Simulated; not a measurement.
We consider hcp Zn, described by PBEsol (plane waves, PAW).

Run with plane-wave cutoff 520 eV, 18×18×8 k mesh (along the axes of the cell as run), Fermi–Dirac smearing 0.1 eV, perturbation theory, scalar-relativistic PAW data made under PBE.

The cell has the measured lattice parameters. Conventional cell: a = 2.6646 Å, b = 2.6646 Å, c = 4.9455 Å, α = 90.00°, β = 90.00°, γ = 120.00°.

```
Zn
1.0
    2.66460     0.00000     0.00000
   -1.33230     2.30761     0.00000
    0.00000     0.00000     4.94550
Zn
2
Direct
  0.66667   0.33333   0.75000
  0.33333   0.66667   0.25000
```

Harmonic phonon frequencies (cm⁻¹; i marks an imaginary mode):

```json
[
 {"q point": "Γ", "frequencies": "0 0 0 63 63 124"},
 {"q point": "M", "frequencies": "(withheld)"},
 {"q point": "K", "frequencies": "46 46 147 153 153 163"},
 {"q point": "A", "frequencies": "52 52 52 52 81 81"},
 {"q point": "L", "frequencies": "(withheld)"},
 {"q point": "H", "frequencies": "(withheld)"}
]
```

**Question.** Complete the blanks.

**Answer.** 
- M, frequencies: 56 62 107 109 185 194
- L, frequencies: 59 59 105 105 193 193
- H, frequencies: 58 58 155 155 156 156

No imaginary mode appears at these points.

Note: the cell isn't this level's own, so it is under some stress, which shifts stiffness and frequencies.
